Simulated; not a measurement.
Results of PBEsol (plane waves, PAW) for cubic perovskite BaSnO3.

Settings: plane-wave cutoff 520 eV, 6×6×6 k mesh, scalar-relativistic PAW data made under PBE.

Computed at the level's own relaxed cell.

```xyz
5
Lattice="4.1219 0.0000 0.0000 0.0000 4.1219 0.0000 0.0000 0.0000 4.1219" Properties=species:S:1:pos:R:3 pbc="T T T"
Ba     0.0000     0.0000     0.0000
Sn     2.0610     2.0610     2.0610
O      2.0610     0.0000     2.0610
O      0.0000     2.0610     2.0610
O      2.0610     2.0610     0.0000
```

Problem. Give the elastic tensor (Voigt notation, GPa, ions relaxed, in the Cartesian axes of the cell as printed).

Solution. 
```
  284.2    84.8    84.8     0.0     0.0     0.0
   84.8   284.2    84.8     0.0     0.0     0.0
   84.8    84.8   284.2     0.0     0.0     0.0
    0.0     0.0     0.0    94.7     0.0     0.0
    0.0     0.0     0.0     0.0    94.7     0.0
    0.0     0.0     0.0     0.0     0.0    94.7
```

Note: the relaxation could not lower the start's symmetry, so the cell can be a saddle point above a distorted one.

Computed values are for the static lattice.
